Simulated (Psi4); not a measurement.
# SiH2F2 (SiF2H2) at M06-2X/6-31G(d) (spherical functions, sweep point 8)

What is the vertical ionisation energy of SiH2F2 (SiF2H2) at M06-2X/6-31G* (spherical functions, sweep point 8)? 

The calculation is run with Psi4 1.11.

4 further runs of the same task are left out: 4 set aside as unsound or not needed.

**1. The structure to begin with**

SiH2F2: 5 atoms, total charge 0, spin state singlet. As SMILES, `[H][Si]([H])(F)F`. The coordinates come from a GFN2-xTB relaxation.

Bond lengths: Si1–F2 1.594 Å, Si1–F3 1.594 Å, Si1–H4 1.442 Å, Si1–H5 1.443 Å. Angles: F2–Si1–F3 103.0°, F2–Si1–H4 107.9°, F2–Si1–H5 107.9°, F3–Si1–H4 107.9°, F3–Si1–H5 108.0°, H4–Si1–H5 120.8°.

**2. The energy at M06-2X/6-31G(d) (spherical functions, sweep point 8)**

File input.in:

```
memory 1600 MB

molecule {
  Si    -0.091360     0.000560    -0.064290
  F      0.009240    -0.018840     1.526500
  F      1.436020     0.010630    -0.519740
  H     -0.680140     1.257800    -0.455540
  H     -0.673740    -1.250150    -0.486920
  symmetry c1
}

set reference rks
set puream true
set scf_type pk
set dft_radial_points 250
set dft_spherical_points 1202

result, w = energy("m06-2x/6-31G*", return_wfn=True)
```

Launch:

```bash
$ psi4 -n 1 input.in input.out
```

input.out:

```text
[...]
  Running in c1 symmetry.
[...]
  Nuclear repulsion =  119.076698466433129
[...]
  Multiplicity = 1
[...]
  Nalpha       = 17
  Nbeta        = 17
[...]
    Number of basis functions: 50
[...]
   @RKS iter   1:  -490.31988161117556   -5.53648e-01   7.83053e-03 DIIS/ADIIS
[...]
   @RKS iter   6:  -490.37020906415393   -7.11647e-08   8.64447e-07 DIIS
[...]
    Orbital Energies [Eh]
    ---------------------
    Doubly Occupied:
       1A    -67.078086     2A    -25.240780     3A    -25.240576
       4A     -5.618639     5A     -3.928590     6A     -3.927130
       7A     -3.924927     8A     -1.334455     9A     -1.313288
      10A     -0.664211    11A     -0.572580    12A     -0.560058
      13A     -0.557514    14A     -0.512853    15A     -0.496983
      16A     -0.487350    17A     -0.417690
[...]
  @RKS Final Energy:  -490.37020906415393
   => Energetics <=
    Nuclear Repulsion Energy =            119.0766984664331289
    One-Electron Energy =                -918.4530592255202919
    Two-Electron Energy =                 329.3367022813126255
    DFT Exchange-Correlation Energy =     -20.3305505863793350
    Empirical Dispersion Energy =           0.0000000000000000
    VV10 Nonlocal Energy =                  0.0000000000000000
    Total Energy =                       -490.3702090641539257
[...]
 Multipole Moments:
 ------------------------------------------------------------------------------------
     Multipole            Electronic (a.u.)      Nuclear  (a.u.)        Total (a.u.)
 ------------------------------------------------------------------------------------
 L = 1.  Multiply by 2.5417464519 to convert [e a0] to [Debye]
 Dipole X            :          1.9826250           -2.6380780           -0.6554530
 Dipole Y            :         -0.0111475            0.0149484            0.0038009
 Dipole Z            :          1.3782924           -1.8370770           -0.4587846
 Magnitude           :                                                    0.8000727
[...]
```

Run time: 20 s. Hardware: 1 thread of AMD EPYC 9R45 (Zen 5), shared host; peak memory 1.3 GiB.

**3. The doublet cation, same level**

File f2h2si.dat:

```
memory 1600 MB

molecule m {
  1 2
  Si    -0.091360     0.000560    -0.064290
  F      0.009240    -0.018840     1.526500
  F      1.436020     0.010630    -0.519740
  H     -0.680140     1.257800    -0.455540
  H     -0.673740    -1.250150    -0.486920
  symmetry c1
}

set {
  basis 6-31G*
  reference uks
  puream true
  scf_type pk
  dft_radial_points 250
  dft_spherical_points 1202
  maxiter 150
}

E, wfn = energy('m06-2x', return_wfn=True)
print_variables()
```

Launch:

```bash
$ psi4 -n 1 f2h2si.dat f2h2si.out
```

f2h2si.out:

```text
[...]
  Running in c1 symmetry.
[...]
  Nuclear repulsion =  119.076698466433129
[...]
  Multiplicity = 2
[...]
  Nalpha       = 17
  Nbeta        = 16
[...]
    Number of basis functions: 50
[...]
   @UKS iter   1:  -489.82715582912431   -6.09222e-02   7.45437e-03 DIIS/ADIIS
[...]
   @UKS iter   9:  -489.88955811096849   -5.12841e-09   3.83610e-07 DIIS
[...]
   @S^2 Observed:                7.621684468E-01
[...]
    Orbital Energies [Eh]
    ---------------------
    Alpha Occupied:
       1A    -67.398332     2A    -25.535696     3A    -25.535524
       4A     -5.938262     5A     -4.248373     6A     -4.246455
       7A     -4.245782     8A     -1.619189     9A     -1.597932
      10A     -0.969911    11A     -0.861489    12A     -0.850884
      13A     -0.848735    14A     -0.801563    15A     -0.789811
      16A     -0.773306    17A     -0.759035
    Alpha Virtual:
      18A     -0.203740    19A     -0.188169    20A     -0.125256
      21A     -0.069084    22A     -0.044817    23A     -0.004916
      24A      0.093044    25A      0.112643    26A      0.313520
[...]
  @UKS Final Energy:  -489.88955811096849
   => Energetics <=
    Nuclear Repulsion Energy =            119.0766984664331289
    One-Electron Energy =                -908.3627114428270488
    Two-Electron Energy =                 319.5286415752063363
    DFT Exchange-Correlation Energy =     -20.1321867097808713
    Empirical Dispersion Energy =           0.0000000000000000
    VV10 Nonlocal Energy =                  0.0000000000000000
    Total Energy =                       -489.8895581109684940
[...]
 Multipole Moments:
 ------------------------------------------------------------------------------------
     Multipole            Electronic (a.u.)      Nuclear  (a.u.)        Total (a.u.)
 ------------------------------------------------------------------------------------
 L = 1.  Multiply by 2.5417464519 to convert [e a0] to [Debye]
 Dipole X            :          0.9357493           -2.6380780           -1.7023287
 Dipole Y            :         -0.0058552            0.0149484            0.0090931
 Dipole Z            :          0.6511523           -1.8370770           -1.1859247
 Magnitude           :                                                    2.0747104
[...]
```

Wall time 44 s (1 thread of AMD EPYC 9R45 (Zen 5), shared host); peak memory 1.3 GiB.

**4. Outcome**

Level: M06-2X/6-31G* (spherical functions, sweep point 8).

| quantity | value |
| --- | --- |
| singlet SiH2F2: total energy | -490.37021 Eh |
| singlet SiH2F2: dipole moment | 2.03 D |
| singlet SiH2F2: HOMO energy | -11.37 eV |
| singlet SiH2F2: LUMO energy | 1.47 eV |
| singlet SiH2F2: HOMO–LUMO gap | 12.83 eV |
| doublet cation: total energy | -489.88956 Eh |
| doublet cation: HOMO energy (highest over α and β) | -20.33 eV |
| doublet cation: LUMO energy (lowest over α and β) | -14.80 eV |
| doublet cation: ⟨S²⟩ | 0.762 |
| vertical ionisation energy (to the doublet cation) | 13.079 eV |

In words: Removing an electron at fixed nuclei costs 13.08 eV (1262 kJ/mol). The negative HOMO energy of the first species, 11.37 eV, lies 1.71 eV below that difference.
